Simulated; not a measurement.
Input file:

```yaml
crystal:
  periodic: [false, false, false]
  atoms:
    - {symbol: Si, position_ang: [0.000000, 0.000000, 0.000000]}
    - {symbol: Si, position_ang: [0.000000, 0.000000, 7.661000]}
basis:
  gaussian: {orbitals: cc-pVDZ}
magnetization: {spin_polarized: true, initial_magnetization: 0}
hamiltonian: {xc: {name: PBE}}
output: {orbitals: {seedname: orbitals}}
```

```sh
$ dft run in.yaml --threads 1 --pin off --events-out ev --progress --plain --max-ram 2393MiB
```

**Question.** Roughly how long does this take on 1 thread of Arm Neoverse V1, shared host, and how much host memory?

**Answer.** 34 s wall and 0.2 GiB.

```
370 factors; integrals over basis functions are off by at most 9.6e-5 eV
mean field evaluation 1: about -15738.1356 eV, gradient 2.3e0 eV
mean field evaluation 2: about -15737.3101 eV, gradient 3.8e0 eV
mean field evaluation 4: about -15737.3750 eV, gradient 2.9e0 eV
mean field evaluation 8: about -15738.1837 eV, gradient 1.3e0 eV
mean field evaluation 16: about -15738.3147 eV, gradient 7.3e-1 eV
mean field evaluation 32: about -15740.1070 eV, gradient 2.0e-2 eV
mean field evaluation 64: about -15739.5215 eV, gradient 5.8e-4 eV
mean field evaluation 96: about -15738.3491 eV, gradient 7.7e-2 eV
mean field evaluation 128: about -15739.3804 eV, gradient 5.8e-5 eV
mean field evaluation 160: about -15739.4088 eV, gradient 1.4e-1 eV
mean field evaluation 192: about -15739.4920 eV, gradient 3.5e-1 eV
mean field evaluation 224: about -15739.4011 eV, gradient 1.4e-1 eV
mean field evaluation 256: about -15739.5217 eV, gradient 4.3e-3 eV
mean field evaluation 288: about -15738.4743 eV, gradient 8.6e-1 eV
mean field evaluation 320: about -15739.5215 eV, gradient 7.2e-4 eV
mean field evaluation 352: about -15737.5081 eV, gradient 7.0e-1 eV
mean field evaluation 384: about -15733.0103 eV, gradient 1.0e1 eV
mean field evaluation 416: about -15740.0690 eV, gradient 1.6e0 eV
mean field evaluation 448: about -15740.1045 eV, gradient 2.5e-1 eV
mean field evaluation 480: about -15740.1050 eV, gradient 1.7e-2 eV
mean field -15740.10690245 eV, -578.4382596372 hartree, gradient 7.4e-7 eV, S^2 2.006364; 40 other end points of the search recorded, 0 dependent functions left out
reference -15740.10694189 eV, -578.4382610869 hartree; 14, 14 occupied and 22, 22 virtual orbitals, 370 factors
Total energy: -15740.10694189 eV, -578.4382610869 hartree
```
